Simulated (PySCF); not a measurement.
Choosing a molecule for a target property.

All species are isolated and taken at one optimised geometry, non-relativistic unless stated; the electronic structure was computed with PySCF and density fitting.

The conformers computed, where there is a choice (atom-mapped SMILES and torsion angles):
- `[CH:1]#[C:2][CH2:3]/[C:4]([SiH3:5])=[CH:6]\[CH2:7][CH2:8][CH3:9]`: C2–C3–C4–Si5 107°, C4–C6–C7–C8 -117°, C6–C7–C8–C9 67°
- `[CH3:1][O:2][C:3]1([CH2:4][CH:5]([F:6])[F:7])[CH2:8][SiH2:9][CH2:10]1`: C1–O2–C3–C4 -63°, O2–C3–C4–C5 -53°, C3–C4–C5–F6 147°
- `[F:1][CH2:2][c:3]1[cH:4][cH:5][cH:6][cH:7][cH:8]1`: F1–C2–C3–C4 180°
- `[CH2:1]=[CH:2]/[CH:3]=[C:4](/[CH3:5])[CH2:6][SiH2:7][CH:8]=[CH2:9]`: C1–C2–C3–C4 179°, C3–C4–C6–Si7 -90°, C4–C6–Si7–C8 61°, C6–Si7–C8–C9 133°

Question: Wanted: dipole moment above 2 D (PBE0/pcSseg-1) and HOMO–LUMO gap below 6.95 eV (PBE0/pcSseg-1), at GFN2-xTB geometries. Which candidate meets both?
A. `C#CC/C([SiH3])=C\CCC`
B. `C/C(C#N)=C/C#N`
C. `C=C/C=C(/C)C[SiH2]C=C`
D. `FCc1ccccc1`
E. `COC1(CC(F)F)C[SiH2]C1`

Answer: B. Computed values:
```csv
species,dipole moment,HOMO–LUMO gap
C=C/C=C(/C)C[SiH2]C=C,0.38 D,5.38 eV
C#CC/C([SiH3])=C\CCC,1.11 D,7.01 eV
FCc1ccccc1,1.61 D,6.88 eV
COC1(CC(F)F)C[SiH2]C1,2.70 D,7.81 eV
C/C(C#N)=C/C#N,6.11 D,5.76 eV
```

Timing: 5 timed runs behind this (PBE0/pcSseg-1 NMR shielding; inputs of 11 to 23 atoms) took 12 s to 3.1 min of wall time each (median 45 s), on one thread of Intel Xeon 6975P-C or Intel Xeon at 2.5 GHz (where recorded). Some hosts were shared, so the times are rough.
